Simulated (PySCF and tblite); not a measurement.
Results of a calculation; reference values are marked as such.
C₅H₁₀O, numbered as in [CH2:1]=[CH:2][O:3][CH:4]([CH3:5])[CH3:6]. Conformers came from 90 starts (ETKDG and KDG, MMFF94s, GFN2-xTB); geometries are GFN2-xTB. Energies: PBE0-D3(BJ)/pcSseg-1 (IEF-PCM, chloroform), with GFN2-xTB thermal terms (modes under about 100 cm⁻¹ blended into free rotors). Symmetry numbers and mirror images are counted. Conformers within 3 kcal/mol (GFN2-xTB free energy) were kept, 6 at most. GIAO shieldings: PBE0/pcSseg-1 (IEF-PCM, chloroform). Shifts are against TMS (¹H), TMS (¹³C) at the same level. (PySCF 2.14, tblite 0.8.)

Torsions listed: C1–C2–O3–C4, C2–O3–C4–C5. Of a mirror pair one member is shown.

```
conformer         shape  point group  mirror pair  ΔE(DFT)  Δ(G−E) at 220 K  δ C4 (ppm)
        1      0°, -80°           C1          yes     0.00             0.00        71.1
        2  -170°, -160°           C1          yes     0.77            -0.55        78.4
        3     179°, 63°           Cs           no     2.21            -0.34        74.2
```

Energies in kcal/mol; the thermal term leaves out symmetry numbers and mirror images.

(1) Work out the weights at 220 K and the ¹³C shift of C4 under fast exchange.

## Answers

(1) RT = 0.437 kcal/mol. Each conformer gets RT ln(σ/g), with σ the rotational symmetry number and g = 2 for a mirror pair: 1: σ = 1, g = 2, G = 0.00 + 0.00 − 0.30 = -0.30, 0.00 above the lowest, exp(−ΔG/RT) = 1.000; 2: σ = 1, g = 2, G = 0.77 − 0.55 − 0.30 = -0.09, 0.22 above the lowest, exp(−ΔG/RT) = 0.607; 3: σ = 1, g = 1, G = 2.21 − 0.34 + 0.00 = 1.87, 2.17 above the lowest, exp(−ΔG/RT) = 0.007. The sum is 1.614, so the weights are 61.9, 37.7, 0.4 %. The averaged shift is 73.9 ppm. At 298.15 K it is 74.3 ppm. At 298.15 K the leading conformer alone gives 71.1 ppm and bare DFT energies give 72.7 ppm.

The calculation behind this (16 atoms in its input) took 2.4 min on one thread of Arm Neoverse V1. The host was shared with other jobs, which can slow a run.
